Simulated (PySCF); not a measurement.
# Spin-orbit coupling and the electron affinity along group 16

Two-component X2C-1e calculated with PySCF 2.14: MP2 on generalised Hartree-Fock spinors (GMP2), with spin-orbit coupling off and on (screened by Boettger's factors); no Breit or QED terms. Values in eV; the references (photodetachment measurements) lie between the lowest levels. Elements whose determinants are no pure J levels are left out.

```tsv
element	configurations	spin-free	with spin-orbit	shift	reference
O (x2c-TZVPall-2c with one added diffuse shell each of s, p, d type, 1s2 frozen)	[He] 2s2 2p5 → [He] 2s2 2p4	1.344	1.343	-0.002	1.461
S (x2c-TZVPall-2c with one added diffuse shell each of s, p type, [Ne] frozen)	[Ne] 3s2 3p5 → [Ne] 3s2 3p4	1.800	1.795	-0.005	2.077
Te (x2c-TZVPall-2c with one added diffuse shell each of s, p, d, f type, [Ar] 3d10 frozen)	[Kr] 4d10 5s2 5p5 → [Kr] 4d10 5s2 5p4	1.887	1.784	-0.103	1.971
Po (x2c-TZVPall-2c with one added diffuse shell each of s, p, d, f type, [Kr] 4d10 4f14 frozen)	[Xe] 4f14 5d10 6s2 6p5 → [Xe] 4f14 5d10 6s2 6p4	1.778	1.347	-0.432	n/a
```

Question: Estimate the missing row, Se (x2c-TZVPall-2c with one added diffuse shell each of s, p, d type, [Ne] frozen).

Answer: The calculation gives spin-free 1.834; with spin-orbit 1.801; shift -0.033. The reference value is 2.021.

The largest shift is at Po, -0.432 eV, where spin-orbit coupling lowers the species with fewer electrons by more than the one with more (starting occupations 6p1/2^2 6p3/2^3 and 6p1/2^2 6p3/2^2).

What remains against the references is mostly the basis and correlation beyond MP2.
